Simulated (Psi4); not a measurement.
**C4H2N2 (SMILES N#C/C=C/C#N) at B2PLYP/6-31G(d) (density fitting for correlation, spherical functions)**

Aim: the vertical singlet–triplet gap of C4H2N2 at B2PLYP/6-31G* (density fitting for correlation, spherical functions), from 2 runs. 

The calculation is run with Psi4 1.11.

1 further run of the same task is left out (set aside as unsound or not needed).

**1. The system as given**

The species is C4H2N2 (8 atoms), meant as a singlet with charge 0. SMILES: `N#C/C=C/C#N`. Geometry: relaxed at PBE0-D4/def2-TZVP.

Bond lengths: N1–C2 1.152 Å, C2–C3 1.418 Å, C3–C4 1.337 Å, C4–C5 1.418 Å, C5–N6 1.152 Å, C3–H7 1.085 Å, C4–H8 1.085 Å. Angles: N1–C2–C3 178.8°, C2–C3–C4 122.0°, C3–C4–C5 121.9°, C4–C5–N6 178.8°, C2–C3–H7 116.9°, C4–C3–H7 121.2°, C3–C4–H8 121.2°, C5–C4–H8 116.9°.

**2. A single-point energy at B2PLYP/6-31G(d) (density fitting for correlation, spherical functions)**

Input file c4h2n2.xyz:

```xyz
8
C4H2N2
N      1.244320    -2.464580     1.128590
C      0.953880    -1.434180     0.703710
C      0.623540    -0.156980     0.183070
C     -0.623580     0.156950    -0.183090
C     -0.953900     1.434180    -0.703690
N     -1.244220     2.464600    -1.128590
H      1.432450     0.559890     0.094000
H     -1.432500    -0.559890    -0.093990
```

Input file c4h2n2.py:

```python
import psi4

psi4.set_memory(2200000000)
psi4.set_num_threads(1)
psi4.core.set_output_file('c4h2n2.out', False)

with open('c4h2n2.xyz') as f:
    atoms = ''.join(f.readlines()[2:])
mol = psi4.geometry('0 1\n' + atoms + 'symmetry c1')

options = {'basis': '6-31G*', 'puream': True, 'e_convergence': 1e-09, 'd_convergence': 1e-08, 'scf_type': 'pk', 'dft_radial_points': 99, 'dft_spherical_points': 590, 'num_frozen_docc': 6}
psi4.set_options(options)

e = psi4.energy('b2plyp')
print(f'b2plyp energy: {e:.10f} Eh')
```

Command:

```sh
$ python c4h2n2.py
```

c4h2n2.out:

```text
[...]
  Running in c1 symmetry.
[...]
  Nuclear repulsion =  163.069810007038711
[...]
  Multiplicity = 1
[...]
  Nalpha       = 20
  Nbeta        = 20
[...]
    Number of basis functions: 88
[...]
   @RKS iter   1:  -262.35904260443311   -9.46869e-01   6.77412e-03 DIIS/ADIIS
[...]
   @RKS iter  12:  -262.53609674339970   -7.95808e-12   4.39695e-09 DIIS
[...]
    Orbital Energies [Eh]
    ---------------------
    Doubly Occupied:
       1A    -14.889429     2A    -14.889426     3A    -10.721821
       4A    -10.720707     5A    -10.696450     6A    -10.696433
       7A     -1.074300     8A     -1.068052     9A     -0.984735
      10A     -0.828762    11A     -0.666742    12A     -0.643547
      13A     -0.548857    14A     -0.485932    15A     -0.473131
      16A     -0.466344    17A     -0.440790    18A     -0.423304
      19A     -0.416441    20A     -0.350503
[...]
  @RKS Final Energy:  -262.53609674339970
   => Energetics <=
    Nuclear Repulsion Energy =            163.0698100070387113
    One-Electron Energy =                -675.7868967840371397
    Two-Electron Energy =                 267.4722437700178261
    DFT Exchange-Correlation Energy =     -17.2912537364190406
    Empirical Dispersion Energy =           0.0000000000000000
    VV10 Nonlocal Energy =                  0.0000000000000000
    Total Energy =                       -262.5360967433996962
[...]
 Multipole Moments:
 ------------------------------------------------------------------------------------
     Multipole            Electronic (a.u.)      Nuclear  (a.u.)        Total (a.u.)
 ------------------------------------------------------------------------------------
 L = 1.  Multiply by 2.5417464519 to convert [e a0] to [Debye]
 Dipole X            :         -0.0000150           -0.0000623           -0.0000773
 Dipole Y            :         -0.0000215            0.0000019           -0.0000196
 Dipole Z            :          0.0000058            0.0000091            0.0000149
 Magnitude           :                                                    0.0000811
[...]
```

The script printed:

```text
b2plyp energy: -262.8067613363 Eh
```

It took 16 s on 1 thread of Intel Xeon Platinum 8259CL at 2.50GHz (Skylake/Cascade Lake), shared host; peak memory 1.2 GiB.

**3. The triplet**

Input file job.inp:

```
memory 2.2 GB

molecule molecule1 {
  0 3
  N      1.244320    -2.464580     1.128590
  C      0.953880    -1.434180     0.703710
  C      0.623540    -0.156980     0.183070
  C     -0.623580     0.156950    -0.183090
  C     -0.953900     1.434180    -0.703690
  N     -1.244220     2.464600    -1.128590
  H      1.432450     0.559890     0.094000
  H     -1.432500    -0.559890    -0.093990
  symmetry c1
  no_reorient
  no_com
}

set basis 6-31G*
set reference uks
set puream true
set e_convergence 1e-09
set d_convergence 1e-08
set scf_type pk
set dft_radial_points 99
set dft_spherical_points 590
set num_frozen_docc 6
set maxiter 100

energy('b2plyp')
```

Command:

```sh
$ psi4 job.inp job.out -n 1
```

job.out:

```text
[...]
  Running in c1 symmetry.
[...]
  Nuclear repulsion =  163.069810007038711
[...]
  Multiplicity = 3
[...]
  Nalpha       = 21
  Nbeta        = 19
[...]
    Number of basis functions: 88
[...]
   @UKS iter   1:  -262.25014276914823   -8.37970e-01   6.37704e-03 DIIS/ADIIS
[...]
   @UKS iter  17:  -262.42676409285224   -1.98952e-12   6.92753e-09 DIIS
[...]
   @S^2 Observed:                2.080324080E+00
[...]
    Orbital Energies [Eh]
    ---------------------
    Alpha Occupied:
       1A    -14.895831     2A    -14.895827     3A    -10.716276
       4A    -10.715287     5A    -10.694220     6A    -10.694203
       7A     -1.090517     8A     -1.084512     9A     -1.011631
      10A     -0.836510    11A     -0.669851    12A     -0.646559
      13A     -0.546953    14A     -0.532625    15A     -0.485239
      16A     -0.476908    17A     -0.472081    18A     -0.429840
      19A     -0.424120    20A     -0.413670    21A     -0.245242
    Alpha Virtual:
      22A      0.063363    23A      0.077158    24A      0.116181
      25A      0.147098    26A      0.153156    27A      0.187096
[...]
  @UKS Final Energy:  -262.42676409285224
   => Energetics <=
    Nuclear Repulsion Energy =            163.0698100070387113
    One-Electron Energy =                -675.6415858741781904
    Two-Electron Energy =                 267.4587960016749548
    DFT Exchange-Correlation Energy =     -17.3137842273877460
    Empirical Dispersion Energy =           0.0000000000000000
    VV10 Nonlocal Energy =                  0.0000000000000000
    Total Energy =                       -262.4267640928522383
[...]
 Multipole Moments:
 ------------------------------------------------------------------------------------
     Multipole            Electronic (a.u.)      Nuclear  (a.u.)        Total (a.u.)
 ------------------------------------------------------------------------------------
 L = 1.  Multiply by 2.5417464519 to convert [e a0] to [Debye]
 Dipole X            :         -0.0006251            0.0005480           -0.0000771
 Dipole Y            :          0.0000568           -0.0000756           -0.0000188
 Dipole Z            :          0.0000003            0.0000189            0.0000192
 Magnitude           :                                                    0.0000816
[...]
```

It took 36 s on 1 thread of Intel Xeon Platinum 8259CL at 2.50GHz (Skylake/Cascade Lake), shared host; peak memory 1.2 GiB.

**4. What came out**

Level: B2PLYP/6-31G* (density fitting for correlation, spherical functions), 6 core orbitals frozen.

| quantity | value |
| --- | --- |
| singlet: total energy | -262.80676 Eh |
| singlet: HOMO energy (SCF part's orbitals) | -9.54 eV |
| singlet: LUMO energy (SCF part's orbitals) | -1.46 eV |
| singlet: HOMO–LUMO gap (SCF part's orbitals) | 8.08 eV |
| triplet: total energy | -262.67876 Eh |
| triplet: HOMO energy (SCF part's orbitals) (highest over α and β) | -6.67 eV |
| triplet: LUMO energy (SCF part's orbitals) (lowest over α and β) | -4.29 eV |
| triplet: ⟨S²⟩ | 2.080 |
| vertical energy of the triplet above the singlet | 3.483 eV |

What this shows: At this shape the triplet lies 3.48 eV (80 kcal/mol) above the singlet.
